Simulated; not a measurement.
Input:

Input:
```yaml
crystal:
  periodic: [false, false, false]
  atoms:
    - {symbol: O, position_ang: [1.15068096, 0.42824865, 0.09179791]}
    - {symbol: C, position_ang: [-0.10338610, 0.45021270, -0.03519247]}
    - {symbol: H, position_ang: [-0.49921735, 1.46156535, -0.13065563]}
    - {symbol: C, position_ang: [-0.97888339, -0.70394869, -0.05936598]}
    - {symbol: H, position_ang: [-0.46740324, -1.65944770, 0.04461686]}
    - {symbol: H, position_ang: [-1.73208376, -0.57280653, 0.73132609]}
    - {symbol: H, position_ang: [-1.55913685, -0.66788082, -0.99301904]}
    - {symbol: H, position_ang: [1.54601043, -0.46500352, 0.18069910]}
basis:
  gaussian:
    orbitals: cc-pVTZ
hamiltonian:
  xc: pbe
total_charge: 1
magnetization: {spin_polarized: false}
correlation: {method: rpa, electrons: outside_noble_gas}
```

Task: Predict the final energy.

Result: -154.16934 Eh (RPA@PBE/cc-pVTZ). The basis has 160 functions.
